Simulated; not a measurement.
Breaking the C1–H2 bond in CH3 (SMILES [CH3]) (multiplicity 2 held, fragments rigid). Energies count from the point at 1.079 Å.
Geometry at that point (charge 0, multiplicity 2):
```csv
atom,x (Å),y (Å),z (Å)
C,0.0000,0.0000,0.0000
H,1.0691,-0.1456,-0.0023
H,-0.6606,-0.8531,0.0045
H,-0.4085,0.9987,-0.0022
```

Unrestricted levels (U-) break spin symmetry where that is lower. Active spaces are followed from a long bond inwards. Levels need not reach the same state.

Correlated levels freeze the cores.

The values were computed with an electronic-structure code. Each number belongs to the level named beside it.

Energies in kcal/mol.

```tsv
R (Å)	U-CCSD(T)/cc-pVDZ	SC-NEVPT2 on CASSCF(3,3)/cc-pVDZ	FIC-NEVPT4(SD) on CASSCF(3,3)/cc-pVDZ	FIC-MRCISD+Q on CASSCF(3,3)/cc-pVDZ
0.863	35.8	36.2	35.9	35.8
0.971	8.0	8.3	8.1	8.0
1.079	0.0	0.0	0.0	0.0
1.187	2.9	2.7	2.9	2.9
1.295	11.6	11.1	11.5	11.6
1.457	29.2	28.3	29.0	29.2
1.619	47.8	46.6	47.4	47.7
1.888	74.9	72.8	73.9	74.1
2.158	93.9	91.0	92.0	92.2
2.482	105.8	102.6	103.5	103.7
2.913	110.3	108.1	109.0	109.2
3.453	111.3	109.7	110.6	110.8
```

Doubts at one or more of the structures used: a spin-contaminated determinant (U-CCSD(T)/cc-pVDZ); T1 above 0.05 (U-CCSD(T)/cc-pVDZ).
